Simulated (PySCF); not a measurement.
Donors bound to Al(CH3)3. Gas-phase values, no solvent. One relaxed conformer stands for each flexible species; it need not be the lowest. Strings in code marks are SMILES.

Level of theory: PBE-D3(BJ)/def2-TZVP // PBE0-D3(BJ)/def2-SVP run with PySCF. All candidates: neutral, multiplicity 1. Excitations are Tamm–Dancoff values on a coarser integration grid. The basis has no diffuse functions, so Rydberg states are missing or too high.

- dipole moment = 1.06 D
- S1 excitation (TDA) = 6.48 eV
- HOMO = -5.85 eV

Task: Which member has these values?
A. [Al(CH3)3(CO)]
B. `[CH3][Al]([CH3])[CH3]`
C. `c1ccncc1`
D. `COC`

Result: D, `COC`. The others give `[CH3][Al]([CH3])[CH3]`: 0.00 D, 5.19 eV, -6.27 eV; `c1ccncc1`: 2.15 D, 4.37 eV, -5.83 eV; [Al(CH3)3(CO)]: 1.48 D, 3.15 eV, -6.14 eV
